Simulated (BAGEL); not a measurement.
# H2O3 (trioxidane): PBE0/cc-pVTZ (density fitting with cc-pvqz-jkfit)

Aim: the energy change on altering one bond length of H2O3 (trioxidane) at PBE0/cc-pVTZ (density fitting with cc-pvqz-jkfit), from 2 runs. 

The results are computed with BAGEL 1.2.2.

### Step 1. The molecule

The species is H2O3 (5 atoms), meant as a singlet with charge 0. As SMILES, `OOO`. The shape is that of a PBE0-D4/def2-TZVP optimisation. This is a higher conformer, about 11 kJ/mol above the lowest found by a separate search.

Bond lengths: O1–O2 1.403 Å, O2–O3 1.403 Å, O1–H4 0.968 Å, O3–H5 0.968 Å. Angles: O1–O2–O3 108.0°, O2–O1–H4 102.8°, O2–O3–H5 102.8°.

### Step 2. A single-point energy at PBE0/cc-pVTZ (density fitting with cc-pvqz-jkfit)

calc.json reads:

```json
{ "bagel": [

{
  "title": "molecule",
  "basis": "cc-pvtz.json",
  "df_basis": "cc-pvqz-jkfit",
  "angstrom": true,
  "geometry": [
    { "atom": "O", "xyz": [   -0.968320,   -0.699970,   -0.146130 ] },
    { "atom": "O", "xyz": [   -0.133650,   -0.043580,    0.770240 ] },
    { "atom": "O", "xyz": [    1.173090,   -0.066850,    0.261080 ] },
    { "atom": "H", "xyz": [   -1.310410,    0.028200,   -0.685190 ] },
    { "atom": "H", "xyz": [    1.239280,    0.782200,   -0.199990 ] }
  ]
},
{ "title": "ks", "xc_func": "pbe0" },
{ "title": "print", "file": "orbitals.molden", "orbitals": true }

]}
```

The basis set cc-pVTZ is read from a file made from the Basis Set Exchange's data (not shown).

Started as:

```bash
$ BAGEL_NUM_THREADS=1 BAGEL calc.json > calc.out
```

Log:

```text
* using 1 threads per process

  ===============================================================
  ===============================================================

  *** Geometry ***

  { "atom" : "O", "xyz" : [     -1.829860,     -1.322752,     -0.276146 ] },
  { "atom" : "O", "xyz" : [     -0.252562,     -0.082354,      1.455543 ] },
  { "atom" : "O", "xyz" : [      2.216819,     -0.126328,      0.493370 ] },
  { "atom" : "H", "xyz" : [     -2.476316,      0.053290,     -1.294821 ] },
  { "atom" : "H", "xyz" : [      2.341900,      1.478144,     -0.377926 ] },

  Number of auxiliary basis functions:      420

  Since a DF basis is specified, we compute 2- and 3-index integrals:
    o Being stored without compression. Storage requirement is 0.047 GB

  Number of basis functions:      118
  Number of electrons      :       26

    * METHOD: MOLECULE                             0.19

  *** Kohn-Sham DFT ***

    * Removing 7433 points whose weight is below 1.00e-10
    * Grid points: 67097

  === Nuclear Repulsion ===
    79.8551816604

       - DIIS with orbital gradients will be used.

  === KS iteration (pbe0 / cc-pvtz.json) ===
      0       -192.73501043          0.13292965           0.29
      1       -196.94167162          0.17483045           0.28
      2       -209.40940741          0.15946823           0.28
      3       -224.74999986          0.05713698           0.28
      4       -224.91452521          0.05604244           0.28
      5       -226.49875933          0.01023182           0.29
      6       -226.53046668          0.00501485           0.28
      7       -226.54036738          0.00135273           0.28
      8       -226.54145088          0.00029676           0.28
      9       -226.54148840          0.00004617           0.28
     10       -226.54148915          0.00000959           0.28
     11       -226.54148918          0.00000481           0.28
     12       -226.54148919          0.00000058           0.28
     13       -226.54148919          0.00000013           0.28
     14       -226.54148919          0.00000008           0.28
     15       -226.54148919          0.00000004           0.28
     16       -226.54148919          0.00000002           0.28
     17       -226.54148919          0.00000001           0.28
     18       -226.54148919          0.00000000           0.28
    * SCF iteration converged.

    * Permanent dipole moment:
           (    0.154357,    -0.997941,     0.739226) a.u.

    * METHOD: KS                                   5.71

    * METHOD: PRINT                                0.02

  ===============================================================
```

Wall time 6.3 s (1 thread of Arm Neoverse V2, shared host); peak memory 0.38 GiB.

### Step 3. The distorted shape, same level

input.json reads:

```json
{ "bagel" : [

{
  "title" : "molecule",
  "basis" : "cc-pvtz.json",
  "df_basis" : "cc-pvqz-jkfit",
  "angstrom" : true,
  "geometry" : [
    { "atom" : "O", "xyz" : [      -1.021274,      -1.379236,       0.222740 ] },
    { "atom" : "O", "xyz" : [      -0.186604,      -0.722846,       1.139110 ] },
    { "atom" : "O", "xyz" : [       1.120136,      -0.746116,       0.629950 ] },
    { "atom" : "H", "xyz" : [      -1.363364,      -0.651066,      -0.316320 ] },
    { "atom" : "H", "xyz" : [       1.239280,       0.782200,      -0.199990 ] }
  ]
},

{ "title" : "ks", "xc_func" : "pbe0" },

{ "title" : "print", "file" : "orbitals.molden", "orbitals" : true }

]}
```

The basis set cc-pVTZ is read from a file made from the Basis Set Exchange's data (not shown).

Started as:

```bash
$ BAGEL_NUM_THREADS=1 BAGEL input.json > input.out
```

Log:

```text
* using 1 threads per process

  ===============================================================
  ===============================================================

  *** Geometry ***

  { "atom" : "O", "xyz" : [     -1.929928,     -2.606378,      0.420918 ] },
  { "atom" : "O", "xyz" : [     -0.352630,     -1.365981,      2.152606 ] },
  { "atom" : "O", "xyz" : [      2.116750,     -1.409955,      1.190433 ] },
  { "atom" : "H", "xyz" : [     -2.576385,     -1.230336,     -0.597758 ] },
  { "atom" : "H", "xyz" : [      2.341900,      1.478144,     -0.377926 ] },

  Number of auxiliary basis functions:      420

  Since a DF basis is specified, we compute 2- and 3-index integrals:
    o Being stored without compression. Storage requirement is 0.047 GB

  Number of basis functions:      118
  Number of electrons      :       26

    * METHOD: MOLECULE                             0.20

  *** Kohn-Sham DFT ***

    * Removing 6666 points whose weight is below 1.00e-10
    * Grid points: 67864

  === Nuclear Repulsion ===
    77.0990906893

       - DIIS with orbital gradients will be used.

  === KS iteration (pbe0 / cc-pvtz.json) ===
      0       -192.58383189          0.12661791           0.32
      1       -190.14552376          0.19599826           0.31
      2       -209.10323553          0.14443539           0.31
      3       -223.93257708          0.06609709           0.30
      4       -224.78308085          0.05446965           0.31
      5       -226.33614824          0.01241354           0.31
      6       -226.35817315          0.01043293           0.30
      7       -226.38621749          0.00631302           0.30
      8       -226.41161787          0.00107186           0.31
      9       -226.41223435          0.00019857           0.30
     10       -226.41225870          0.00007622           0.30
     11       -226.41226219          0.00000944           0.30
     12       -226.41226222          0.00000539           0.30
     13       -226.41226223          0.00000418           0.30
     14       -226.41226224          0.00000106           0.30
     15       -226.41226224          0.00000082           0.30
     16       -226.41226224          0.00000010           0.30
     17       -226.41226224          0.00000004           0.30
     18       -226.41226224          0.00000002           0.30
     19       -226.41226224          0.00000001           0.30
     20       -226.41226224          0.00000000           0.30
    * SCF iteration converged.

    * Permanent dipole moment:
           (    0.346153,    -0.866199,     0.632718) a.u.

    * METHOD: KS                                   6.72

    * METHOD: PRINT                                0.02

  ===============================================================
```

It took 7.2 s on 1 thread of Arm Neoverse V2, shared host; peak memory 0.39 GiB.

### Step 4. Outcome

At PBE0/cc-pVTZ (density fitting with cc-pvqz-jkfit):

| quantity | value |
| --- | --- |
| first shape: total energy | -226.54149 Eh |
| first shape: dipole moment | 3.18 D |
| first shape: HOMO energy | -8.49 eV |
| first shape: LUMO energy | 0.46 eV |
| first shape: HOMO–LUMO gap | 8.94 eV |
| distorted shape: total energy | -226.41226 Eh |
| distorted shape: dipole moment | 2.86 D |
| distorted shape: HOMO energy | -8.25 eV |
| distorted shape: LUMO energy | -3.74 eV |
| distorted shape: HOMO–LUMO gap | 4.51 eV |
| energy change with the O3–H5 bond stretched from 0.968 to 1.743 Å | 3.516 eV |

With the O3–H5 bond stretched from 0.968 to 1.743 Å the energy rises by 3.52 eV (81 kcal/mol). A restricted reference can't describe the breaking bond well at this length.
